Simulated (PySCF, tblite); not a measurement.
# Si₂H₆O: bond homolysis

What do calculations give for the bond homolysis of Si₂H₆O (`O[SiH2][SiH3]`)?

Programs: tblite 0.8.0 and PySCF 2.14.0, with routines of our own; each step states its level. All values are computed. Atoms count from 0.

## (1) The system as given

9 atoms, charge 0, multiplicity 1; geometry from: start built from the parent or by distance geometry.

## (2) Optimising the geometry with GFN2-xTB

What the job is given:

```
{"job": {"kind": "relax", "xc": "GFN2-xTB", "basis": "xTB"}, "charge": 0, "multiplicity": 1}
O     -1.754800     0.483600    -0.912500
Si    -0.818300    -0.437500     0.153400
Si     1.364000     0.052500     0.019100
H     -1.879400     1.381900    -0.490500
H     -1.078300    -1.865500    -0.039800
H     -1.313100    -0.130600     1.525600
H      1.616600     1.098100     1.010700
H      1.751900     0.569100    -1.297200
H      2.138400    -1.139700     0.408000
```

Started as:

```console
$ OMP_NUM_THREADS=1 python redox_run.py task.json out
```

One launch serves the whole session: the jobs run in the order shown.

The program printed:

```text
step      E/eV     max force
  0    -288.66231    2.144
  1    -288.75795    0.939
  2    -288.78237    0.444
  3    -288.80076    0.672
  4    -288.83284    0.676
  5    -288.85734    0.626
  6    -288.87733    0.467
  7    -288.88859    0.400
  8    -288.89784    0.386
  9    -288.90540    0.274
 10    -288.91153    0.246
 11    -288.91581    0.179
 12    -288.91804    0.147
 13    -288.91917    0.125
 14    -288.92018    0.091
 15    -288.92103    0.098
 16    -288.92165    0.072
 17    -288.92218    0.072
 18    -288.92286    0.078
 19    -288.92373    0.118
 20    -288.92444    0.114
 21    -288.92480    0.065
 22    -288.92499    0.044
 23    -288.92520    0.057
 24    -288.92555    0.072
 25    -288.92595    0.085
 26    -288.92621    0.052
 27    -288.92632    0.029
 28    -288.92641    0.030
 29    -288.92658    0.050
 30    -288.92685    0.075
 31    -288.92713    0.072
 32    -288.92729    0.036
 33    -288.92735    0.034
 34    -288.92739    0.023
 35    -288.92750    0.029
 36    -288.92765    0.045
 37    -288.92779    0.048
 38    -288.92786    0.028
 39    -288.92790    0.016
 40    -288.92793    0.015
 41    -288.92797    0.029
 42    -288.92804    0.038
 43    -288.92812    0.041
 44    -288.92820    0.034
 45    -288.92827    0.016
 46    -288.92831    0.012
 47    -288.92832    0.012
 48    -288.92834    0.012
 49    -288.92836    0.012
 50    -288.92839    0.013
 51    -288.92841    0.007
```

The steps of the relaxation: (not every step is listed)

| step | energy from step 0 (eV) | largest force (eV/Å) |
| --- | --- | --- |
| 0 | 0.0000 | 2.1444 |
| 1 | -0.0956 | 0.9386 |
| 2 | -0.1201 | 0.4440 |
| 3 | -0.1385 | 0.6719 |
| 4 | -0.1705 | 0.6760 |
| 5 | -0.1950 | 0.6256 |
| 6 | -0.2150 | 0.4668 |
| 7 | -0.2263 | 0.4000 |
| 8 | -0.2355 | 0.3864 |
| 11 | -0.2535 | 0.1788 |
| 14 | -0.2579 | 0.0912 |
| 17 | -0.2599 | 0.0718 |
| 20 | -0.2621 | 0.1135 |
| 23 | -0.2629 | 0.0569 |
| 26 | -0.2639 | 0.0522 |
| 29 | -0.2643 | 0.0500 |
| 32 | -0.2650 | 0.0357 |
| 35 | -0.2652 | 0.0295 |
| 38 | -0.2656 | 0.0285 |
| 41 | -0.2657 | 0.0291 |
| 44 | -0.2659 | 0.0340 |
| 46 | -0.2660 | 0.0124 |
| 47 | -0.2660 | 0.0116 |
| 48 | -0.2660 | 0.0121 |
| 49 | -0.2661 | 0.0116 |
| 50 | -0.2661 | 0.0125 |
| 51 | -0.2661 | 0.0073 |

Distances of close pairs at the start and the end, largest changes first:

| bond | before (Å) | after (Å) | change (Å) |
| --- | --- | --- | --- |
| Si1–Si2 | 2.241 | 2.305 | +0.064 |
| O0–Si1 | 1.692 | 1.632 | -0.059 |
| O0–H3 | 1.000 | 0.952 | -0.048 |
| Si1–H5 | 1.491 | 1.472 | -0.019 |
| Si2–H8 | 1.474 | 1.465 | -0.009 |
| Si2–H6 | 1.463 | 1.470 | +0.007 |
| Si1–H4 | 1.464 | 1.460 | -0.004 |
| Si2–H7 | 1.466 | 1.469 | +0.002 |

The next job starts from the end point, and lists it.

## (3) Vibrational analysis with GFN2-xTB

What the job is given:

```
{"job": {"kind": "ir", "xc": "GFN2-xTB", "basis": "xTB"}, "charge": 0, "multiplicity": 1}
O     -1.795664     0.426763    -0.751228
Si    -0.868574    -0.455935     0.261523
Si     1.364891     0.079002     0.067676
H     -1.818794     1.378390    -0.732894
H     -1.241196    -1.796018    -0.181750
H     -1.365093    -0.259772     1.633056
H      1.774425     1.160195     0.975461
H      1.750681     0.543969    -1.271010
H      2.226447    -1.064607     0.376046
```

The program printed:

```text
mode    cm-1     km/mol
  1      -7.9      0.37
  2     171.6      6.61
  3     247.9    126.03
  4     381.3     52.66
  5     440.3     47.66
  6     474.6      0.61
  7     487.2      1.00
  8     618.1     17.75
  9     731.4    588.31
 10     765.9    639.43
 11     790.5    180.36
 12     809.1    194.87
 13     826.5    102.98
 14     834.3      5.47
 15     879.8    178.07
 16    2165.3    210.96
 17    2199.0    415.82
 18    2213.0    347.77
 19    2244.4    307.48
 20    2280.5    335.59
 21    3687.5     10.37
ZPE 139.104  H(298)-E 158.986  G(298)-E 60.732 kJ/mol  S 329.55 J/(mol K)
```

Which atoms move in the most intense modes:

| cm⁻¹ | km/mol | atoms |
| --- | --- | --- |
| 731 | 588.3 | H5 50 %, H4 25 % |
| 766 | 639.4 | H3 25 %, H5 21 %, H7 11 % |
| 809 | 194.9 | H8 50 %, H6 21 %, H7 20 % |
| 2165 | 211.0 | H5 91 % |
| 2199 | 415.8 | H6 91 % |
| 2213 | 347.8 | H7 92 % |
| 2244 | 307.5 | H8 96 % |
| 2280 | 335.6 | H4 95 % |

## (4) Relaxing the molecule at PBE0-D3(BJ)/def2-SVP

Settings changed since step 3:

```diff
@@ -1,2 +1,2 @@
-{"job": {"kind": "ir", "xc": "GFN2-xTB", "basis": "xTB"}, "charge": 0, "multiplicity": 1}
+{"job": {"xc": "PBE0", "basis": "def2-SVP", "d3": "d3bj", "grid": 1, "kind": "geom"}, "charge": 0, "multiplicity": 1}
 O     -1.795664     0.426763    -0.751228
```

The program printed:

```text
step   0  E = -657.26088043  max force = 0.019510
step   1  E = -657.26676915  max force = 0.004159
step   2  E = -657.26726822  max force = 0.001409
step   3  E = -657.26741123  max force = 0.000926
step   4  E = -657.26779364  max force = 0.002965
step   5  E = -657.26795494  max force = 0.002055
step   6  E = -657.26800792  max force = 0.000513
step   7  E = -657.26802207  max force = 0.000163
optimisation converged
```

It took 14 s on 1 thread of Arm Neoverse V1, shared host.

Relaxation path:

| step | energy from step 0 (eV) | largest force component (eV/Å) |
| --- | --- | --- |
| 0 | 0.0000 | 1.0032 |
| 1 | -0.1602 | 0.2139 |
| 2 | -0.1738 | 0.0725 |
| 3 | -0.1777 | 0.0476 |
| 4 | -0.1881 | 0.1525 |
| 5 | -0.1925 | 0.1057 |
| 6 | -0.1939 | 0.0264 |
| 7 | -0.1943 | 0.0084 |

Distances of close pairs at the start and the end, largest changes first:

| bond | before (Å) | after (Å) | change (Å) |
| --- | --- | --- | --- |
| Si1–Si2 | 2.305 | 2.353 | +0.048 |
| O0–Si1 | 1.632 | 1.673 | +0.041 |
| Si2–H8 | 1.465 | 1.497 | +0.032 |
| Si1–H4 | 1.460 | 1.490 | +0.030 |
| Si2–H6 | 1.470 | 1.499 | +0.029 |
| Si1–H5 | 1.472 | 1.500 | +0.029 |
| Si2–H7 | 1.469 | 1.496 | +0.027 |
| O0–H3 | 0.952 | 0.961 | +0.009 |

The next job starts from the end point, and lists it.

| at the end point | value |
| --- | --- |
| point group (found at 0.08 Å tolerance) | C1 |
| rotational constants (GHz, main isotopes) | 15.096, 3.303, 2.908 |
| dipole moment (D) | 1.19 |

## (5) Harmonic vibrations (Si2H6O): PBE0-D3(BJ)/def2-SVP

What the job is given:

```
{"job": {"xc": "PBE0", "basis": "def2-SVP", "d3": "d3bj", "grid": 2, "kind": "hessian"}, "charge": 0, "multiplicity": 1}
O     -1.897326     0.625684    -0.525633
Si    -0.900026    -0.484243     0.230699
Si     1.367511     0.079490    -0.042717
H     -1.773272     1.547331    -0.281539
H     -1.188591    -1.799775    -0.406669
H     -1.192314    -0.593455     1.698239
H      1.616077     1.463527     0.475472
H      1.757791     0.046555    -1.486495
H      2.239134    -0.871204     0.717418
```

The program printed:

```text
coarse grid: 8056 points
cycle   1  E = -657.0952547645  dE = -7.554e-02  |g| = 6.721e-01  |ddm| = 2.619e+00
cycle   2  E = -656.9269355491  dE =  1.683e-01  |g| = 1.128e+00  |ddm| = 1.479e+00
cycle   3  E = -657.1811597329  dE = -2.542e-01  |g| = 4.995e-02  |ddm| = 1.065e+00
cycle   4  E = -657.1818073918  dE = -6.477e-04  |g| = 1.075e-02  |ddm| = 7.152e-02
cycle   5  E = -657.1818435024  dE = -3.611e-05  |g| = 1.696e-03  |ddm| = 1.558e-02
cycle   6  E = -657.1818446821  dE = -1.180e-06  |g| = 3.893e-04  |ddm| = 2.838e-03
final grid: 67296 points
cycle   7  E = -657.2679895037  dE = -6.368e-06  |g| = 4.078e-03  |ddm| = 1.182e-02
cycle   8  E = -657.2679850162  dE =  4.488e-06  |g| = 6.350e-03  |ddm| = 7.930e-03
cycle   9  E = -657.2679926601  dE = -7.644e-06  |g| = 7.743e-05  |ddm| = 4.807e-03
cycle  10  E = -657.2679926618  dE = -1.761e-09  |g| = 3.198e-05  |ddm| = 1.504e-04
cycle  11  E = -657.2679926623  dE = -4.351e-10  |g| = 3.895e-06  |ddm| = 5.425e-05
cycle  12  E = -657.2679926623  dE = -7.162e-12  |g| = 6.617e-07  |ddm| = 7.171e-06
converged SCF energy = -657.2679926623

mode    cm-1
  1     110.6
  2     145.9
  3     223.2
  4     355.9
  5     415.4
  6     510.7
  7     604.9
  8     726.7
  9     820.2
 10     835.4
 11     896.3
 12     907.8
 13     930.4
 14     932.0
 15     950.5
 16    2191.6
 17    2208.6
 18    2218.8
 19    2227.8
 20    2253.5
 21    3933.4
ZPE 145.941  H(298)-E 164.800  G(298)-E 69.615 kJ/mol  S 319.25 J/(mol K)
```

Wall time 52 s (1 thread of Arm Neoverse V1, shared host); peak memory 1.2 GiB.

Zero-point energy 145.94 kJ/mol (xTB gave 139.10).

## (6) Single point (Si₂H₆O): M06-2X/def2-TZVP

Geometry: PBE0-D3(BJ)/def2-SVP.

Settings changed since step 5:

```diff
@@ -1,2 +1,2 @@
-{"job": {"xc": "PBE0", "basis": "def2-SVP", "d3": "d3bj", "grid": 2, "kind": "hessian"}, "charge": 0, "multiplicity": 1}
+{"job": {"kind": "sp", "xc": "M06-2X", "basis": "def2-TZVP", "grid": 3}, "charge": 0, "multiplicity": 1}
 O     -1.897326     0.625684    -0.525633
```

The program printed:

```text
coarse grid: 32840 points
cycle   1  E = -657.7423074753  dE = -9.153e-02  |g| = 6.148e-01  |ddm| = 2.021e+00
cycle   2  E = -657.7023975561  dE =  3.991e-02  |g| = 8.023e-01  |ddm| = 7.059e-01
cycle   3  E = -657.8146297515  dE = -1.122e-01  |g| = 4.304e-02  |ddm| = 4.272e-01
cycle   4  E = -657.8150404982  dE = -4.107e-04  |g| = 1.083e-02  |ddm| = 3.730e-02
cycle   5  E = -657.8150692658  dE = -2.877e-05  |g| = 1.752e-03  |ddm| = 9.632e-03
cycle   6  E = -657.8150705212  dE = -1.255e-06  |g| = 5.957e-04  |ddm| = 2.342e-03
final grid: 111296 points
cycle   7  E = -657.8144809184  dE = -6.425e-06  |g| = 1.739e-03  |ddm| = 6.940e-03
cycle   8  E = -657.8144811223  dE = -2.039e-07  |g| = 1.137e-03  |ddm| = 1.671e-03
cycle   9  E = -657.8144812894  dE = -1.671e-07  |g| = 3.823e-04  |ddm| = 7.057e-04
cycle  10  E = -657.8144813132  dE = -2.378e-08  |g| = 5.696e-05  |ddm| = 2.012e-04
cycle  11  E = -657.8144813142  dE = -1.059e-09  |g| = 1.259e-05  |ddm| = 6.878e-05
converged SCF energy = -657.8144813142
```

It took 7.5 s on 1 thread of Arm Neoverse V1, shared host; peak memory 0.7 GiB.

## (7) Relaxing the molecule with GFN2-xTB

This step treats SiH3O radical, labelled `O[SiH2]` (the label fixes atoms and charge, not where charge and spin sit).

What the job is given:

```
{"job": {"kind": "relax", "xc": "GFN2-xTB", "basis": "xTB"}, "charge": 0, "multiplicity": 2}
O     -1.881100     0.619600    -0.530900
Si    -0.910800    -0.475600     0.207700
H     -1.755800     1.539700    -0.278300
H     -1.191100    -1.785200    -0.427300
H     -1.195500    -0.597300     1.709600
```

The program printed:

```text
step      E/eV     max force
  0    -198.63344    1.280
  1    -198.67146    0.746
  2    -198.70191    0.463
  3    -198.70600    0.255
  4    -198.70973    0.265
  5    -198.71275    0.354
  6    -198.71832    0.311
  7    -198.72028    0.137
  8    -198.72087    0.073
  9    -198.72123    0.076
 10    -198.72176    0.119
 11    -198.72227    0.107
 12    -198.72253    0.047
 13    -198.72258    0.019
 14    -198.72260    0.018
 15    -198.72263    0.025
 16    -198.72268    0.038
 17    -198.72276    0.042
 18    -198.72282    0.028
 19    -198.72284    0.016
 20    -198.72286    0.015
 21    -198.72288    0.021
 22    -198.72291    0.028
 23    -198.72295    0.028
 24    -198.72298    0.018
 25    -198.72299    0.011
 26    -198.72301    0.014
 27    -198.72302    0.021
 28    -198.72305    0.022
 29    -198.72308    0.015
 30    -198.72309    0.006
```

Relaxation path:

| step | energy from step 0 (eV) | largest force (eV/Å) |
| --- | --- | --- |
| 0 | 0.0000 | 1.2795 |
| 1 | -0.0380 | 0.7460 |
| 2 | -0.0685 | 0.4631 |
| 3 | -0.0726 | 0.2553 |
| 4 | -0.0763 | 0.2655 |
| 5 | -0.0793 | 0.3542 |
| 6 | -0.0849 | 0.3107 |
| 7 | -0.0868 | 0.1369 |
| 8 | -0.0874 | 0.0732 |
| 9 | -0.0878 | 0.0756 |
| 10 | -0.0883 | 0.1191 |
| 11 | -0.0888 | 0.1075 |
| 12 | -0.0891 | 0.0474 |
| 13 | -0.0891 | 0.0194 |
| 14 | -0.0892 | 0.0182 |
| 15 | -0.0892 | 0.0251 |
| 16 | -0.0892 | 0.0377 |
| 17 | -0.0893 | 0.0420 |
| 18 | -0.0894 | 0.0281 |
| 19 | -0.0894 | 0.0158 |
| 20 | -0.0894 | 0.0150 |
| 21 | -0.0894 | 0.0209 |
| 22 | -0.0895 | 0.0282 |
| 23 | -0.0895 | 0.0279 |
| 24 | -0.0895 | 0.0184 |
| 25 | -0.0896 | 0.0112 |
| 26 | -0.0896 | 0.0145 |
| 27 | -0.0896 | 0.0210 |
| 28 | -0.0896 | 0.0220 |
| 29 | -0.0896 | 0.0149 |
| 30 | -0.0897 | 0.0064 |

Distances of close pairs at the start and the end, largest changes first:

| bond | before (Å) | after (Å) | change (Å) |
| --- | --- | --- | --- |
| Si1–H4 | 1.533 | 1.458 | -0.075 |
| Si1–H3 | 1.482 | 1.448 | -0.034 |
| O0–H2 | 0.962 | 0.952 | -0.011 |
| O0–Si1 | 1.639 | 1.639 | -0.000 |

The end geometry stands in the next job.

## (8) Infrared spectrum with GFN2-xTB

What the job is given:

```
{"job": {"kind": "ir", "xc": "GFN2-xTB", "basis": "xTB"}, "charge": 0, "multiplicity": 2}
O     -1.808186     0.590607    -0.517027
Si    -0.906393    -0.534102     0.261939
H     -1.804665     1.510496    -0.273257
H     -1.223485    -1.734704    -0.483105
H     -1.191555    -0.531050     1.692176
```

The program printed:

```text
mode    cm-1     km/mol
  1     217.5    106.79
  2     563.2     38.13
  3     634.8    101.67
  4     720.1    112.20
  5     781.6    289.86
  6     866.4    169.72
  7    2272.4    380.29
  8    2374.7    349.64
  9    3699.1     13.63
ZPE 72.553  H(298)-E 85.376  G(298)-E 7.395 kJ/mol  S 261.55 J/(mol K)
```

Which atoms move in the most intense modes:

| cm⁻¹ | km/mol | atoms |
| --- | --- | --- |
| 218 | 106.8 | H2 78 % |
| 563 | 38.1 | H3 55 %, H4 25 %, H2 12 % |
| 635 | 101.7 | H4 60 %, H3 26 % |
| 720 | 112.2 | H4 52 %, H3 43 % |
| 782 | 289.9 | H2 69 %, O0 17 % |
| 866 | 169.7 | O0 53 %, Si1 36 %, H2 10 % |
| 2272 | 380.3 | H4 97 % |
| 2375 | 349.6 | H3 97 % |

## (9) Geometry optimisation at PBE0-D3(BJ)/def2-SVP

This step treats SiH₃O radical, labelled `O[SiH2]` (the label fixes atoms and charge, not where charge and spin sit).

What the job is given:

```
{"job": {"xc": "PBE0", "basis": "def2-SVP", "d3": "d3bj", "grid": 1, "kind": "geom"}, "charge": 0, "multiplicity": 2}
O     -1.808186     0.590607    -0.517027
Si    -0.906393    -0.534102     0.261939
H     -1.804665     1.510496    -0.273257
H     -1.223485    -1.734704    -0.483105
H     -1.191555    -0.531050     1.692176
```

The program printed:

```text
step   0  E = -366.13513322  max force = 0.018316
step   1  E = -366.13854126  max force = 0.002745
step   2  E = -366.13875088  max force = 0.000619
step   3  E = -366.13875434  max force = 0.000046
optimisation converged
```

Run time: 3.1 s. Hardware: 1 thread of Arm Neoverse V1, shared host.

Along the way:

| step | energy from step 0 (eV) | largest force component (eV/Å) |
| --- | --- | --- |
| 0 | 0.0000 | 0.9418 |
| 1 | -0.0927 | 0.1412 |
| 2 | -0.0984 | 0.0318 |
| 3 | -0.0985 | 0.0024 |

Close pairs (by a distance rule), those that changed most:

| bond | before (Å) | after (Å) | change (Å) |
| --- | --- | --- | --- |
| Si1–H4 | 1.458 | 1.506 | +0.047 |
| Si1–H3 | 1.448 | 1.494 | +0.046 |
| O0–Si1 | 1.639 | 1.671 | +0.032 |
| O0–H2 | 0.952 | 0.962 | +0.010 |

The next job starts from the end point, and lists it.

| at the end point | value |
| --- | --- |
| point group (found at 0.08 Å tolerance) | C1 |
| rotational constants (GHz, main isotopes) | 110.2, 14.769, 13.716 |
| dipole moment (D) | 1.41 |
| ⟨S²⟩ | 0.752 |

## (10) Harmonic vibrations (SiH3O radical): PBE0-D3(BJ)/def2-SVP

What the job is given:

```
{"job": {"xc": "PBE0", "basis": "def2-SVP", "d3": "d3bj", "grid": 2, "kind": "hessian"}, "charge": 0, "multiplicity": 2}
O     -1.829829     0.647854    -0.559420
Si    -0.901233    -0.503442     0.218130
H     -1.764692     1.546073    -0.221318
H     -1.221123    -1.803883    -0.444567
H     -1.221204    -0.583962     1.687321
```

The program printed:

```text
coarse grid: 4576 points
cycle   1  E = -365.9993917959  dE =  3.335e-02  |g| = 4.760e-01  |ddm| = 1.496e+00
cycle   2  E = -365.7788378884  dE =  2.206e-01  |g| = 8.642e-01  |ddm| = 1.033e+00
cycle   3  E = -366.0871341708  dE = -3.083e-01  |g| = 4.352e-02  |ddm| = 7.590e-01
cycle   4  E = -366.0881917891  dE = -1.058e-03  |g| = 8.421e-03  |ddm| = 5.954e-02
cycle   5  E = -366.0882390701  dE = -4.728e-05  |g| = 1.386e-03  |ddm| = 1.150e-02
cycle   6  E = -366.0882417027  dE = -2.633e-06  |g| = 5.033e-04  |ddm| = 3.580e-03
final grid: 39256 points
cycle   7  E = -366.1387442435  dE = -6.151e-06  |g| = 2.333e-03  |ddm| = 6.263e-03
cycle   8  E = -366.1387411379  dE =  3.106e-06  |g| = 3.693e-03  |ddm| = 4.354e-03
cycle   9  E = -366.1387463378  dE = -5.200e-06  |g| = 8.814e-05  |ddm| = 2.649e-03
cycle  10  E = -366.1387463433  dE = -5.547e-09  |g| = 2.748e-05  |ddm| = 1.667e-04
cycle  11  E = -366.1387463440  dE = -6.788e-10  |g| = 5.405e-06  |ddm| = 5.507e-05
cycle  12  E = -366.1387463441  dE = -5.559e-11  |g| = 1.871e-06  |ddm| = 1.749e-05
converged SCF energy = -366.1387463441

mode    cm-1
  1     287.2
  2     678.3
  3     773.5
  4     842.8
  5     888.8
  6     923.4
  7    2148.3
  8    2226.1
  9    3929.4
ZPE 75.949  H(298)-E 88.012  G(298)-E 11.190 kJ/mol  S 257.66 J/(mol K)
```

Wall time 15 s (1 thread of Arm Neoverse V1, shared host); peak memory 0.73 GiB.

Zero-point energy 75.95 kJ/mol (xTB gave 72.55).

## (11) Harmonic vibrations (SiH3 radical): PBE0-D3(BJ)/def2-SVP

What the job is given:

```
{"job": {"xc": "PBE0", "basis": "def2-SVP", "d3": "d3bj", "grid": 2, "kind": "hessian"}, "charge": 0, "multiplicity": 2}
Si     1.425153     0.095802    -0.061157
H      1.582064     1.483483     0.470035
H      1.757094     0.030114    -1.516482
H      2.235555    -0.882103     0.725885
```

The program printed:

```text
coarse grid: 3488 points
cycle   1  E = -290.9685317980  dE = -2.252e-01  |g| = 6.471e-02  |ddm| = 1.179e+00
cycle   2  E = -290.9719096950  dE = -3.378e-03  |g| = 2.227e-02  |ddm| = 1.270e-01
cycle   3  E = -290.9723475179  dE = -4.378e-04  |g| = 6.878e-03  |ddm| = 4.530e-02
cycle   4  E = -290.9723964324  dE = -4.891e-05  |g| = 9.936e-04  |ddm| = 1.424e-02
cycle   5  E = -290.9723983391  dE = -1.907e-06  |g| = 3.237e-04  |ddm| = 2.897e-03
final grid: 28048 points
cycle   6  E = -291.0080135491  dE = -1.402e-06  |g| = 1.513e-04  |ddm| = 3.686e-03
cycle   7  E = -291.0080135835  dE = -3.436e-08  |g| = 4.968e-05  |ddm| = 6.715e-04
cycle   8  E = -291.0080135866  dE = -3.134e-09  |g| = 1.752e-05  |ddm| = 1.233e-04
cycle   9  E = -291.0080135871  dE = -4.953e-10  |g| = 3.660e-06  |ddm| = 7.076e-05
cycle  10  E = -291.0080135871  dE = -2.740e-11  |g| = 1.082e-06  |ddm| = 1.276e-05
converged SCF energy = -291.0080135871

mode    cm-1
  1     741.2
  2     923.2
  3     923.2
  4    2207.2
  5    2245.2
  6    2245.2
ZPE 55.538  H(298)-E 65.970  G(298)-E 1.200 kJ/mol  S 217.24 J/(mol K)
```

Wall time 4.9 s (1 thread of Arm Neoverse V1, shared host).

Zero-point energy 55.54 kJ/mol (xTB gave 54.79).

## (12) Single point (SiH3O radical): M06-2X/def2-TZVP

Geometry: PBE0-D3(BJ)/def2-SVP.

What the job is given:

```
{"job": {"kind": "sp", "xc": "M06-2X", "basis": "def2-TZVP", "grid": 3}, "charge": 0, "multiplicity": 2}
O     -1.829829     0.647854    -0.559420
Si    -0.901233    -0.503442     0.218130
H     -1.764692     1.546073    -0.221318
H     -1.221123    -1.803883    -0.444567
H     -1.221204    -0.583962     1.687321
```

The program printed:

```text
coarse grid: 19008 points
cycle   1  E = -366.4189562678  dE = -4.264e-03  |g| = 4.278e-01  |ddm| = 1.177e+00
cycle   2  E = -366.3712133439  dE =  4.774e-02  |g| = 5.788e-01  |ddm| = 4.846e-01
cycle   3  E = -366.4898374790  dE = -1.186e-01  |g| = 3.182e-02  |ddm| = 2.830e-01
cycle   4  E = -366.4904907152  dE = -6.532e-04  |g| = 8.566e-03  |ddm| = 4.078e-02
cycle   5  E = -366.4905766711  dE = -8.596e-05  |g| = 2.202e-03  |ddm| = 1.848e-02
cycle   6  E = -366.4905871439  dE = -1.047e-05  |g| = 7.007e-04  |ddm| = 7.465e-03
cycle   7  E = -366.4905880393  dE = -8.955e-07  |g| = 2.197e-04  |ddm| = 2.108e-03
final grid: 62688 points
cycle   8  E = -366.4904112142  dE = -3.023e-06  |g| = 8.267e-04  |ddm| = 2.836e-03
cycle   9  E = -366.4904113145  dE = -1.002e-07  |g| = 6.199e-04  |ddm| = 8.157e-04
cycle  10  E = -366.4904114220  dE = -1.075e-07  |g| = 2.143e-04  |ddm| = 3.427e-04
cycle  11  E = -366.4904114399  dE = -1.791e-08  |g| = 4.478e-05  |ddm| = 1.294e-04
cycle  12  E = -366.4904114427  dE = -2.801e-09  |g| = 1.137e-05  |ddm| = 9.317e-05
converged SCF energy = -366.4904114427
```

It took 4.7 s on 1 thread of Arm Neoverse V1, shared host.

## (13) Geometry optimisation with GFN2-xTB

This step treats HO radical, labelled `[OH]` (the label fixes atoms and charge, not where charge and spin sit).

What the job is given:

```
{"job": {"kind": "relax", "xc": "GFN2-xTB", "basis": "xTB"}, "charge": 0, "multiplicity": 2}
O     -1.881100     0.619600    -0.530900
H     -1.784000     1.556000    -0.304600
```

The program printed:

```text
step      E/eV     max force
  0    -120.50168    0.216
  1    -120.50219    0.055
  2    -120.50222    0.001
```

The steps of the relaxation:

| step | energy from step 0 (eV) | largest force (eV/Å) |
| --- | --- | --- |
| 0 | 0.0000 | 0.2163 |
| 1 | -0.0005 | 0.0549 |
| 2 | -0.0005 | 0.0010 |

The bond:

| bond | before (Å) | after (Å) | change (Å) |
| --- | --- | --- | --- |
| O0–H1 | 0.968 | 0.963 | -0.005 |

The next job starts from the end point, and lists it.

## (14) Vibrational analysis with GFN2-xTB

What the job is given:

```
{"job": {"kind": "ir", "xc": "GFN2-xTB", "basis": "xTB"}, "charge": 0, "multiplicity": 2}
O     -1.880836     0.621945    -0.530340
H     -1.784248     1.553606    -0.305129
```

The program printed:

```text
mode    cm-1     km/mol
  1    3576.3     39.28
ZPE 21.391  H(298)-E 30.068  G(298)-E -24.741 kJ/mol  S 183.83 J/(mol K)
```

Which atoms move in the most intense modes:

| cm⁻¹ | km/mol | atoms |
| --- | --- | --- |
| 3576 | 39.3 | H1 94 % |

[end of part 1 of 4]
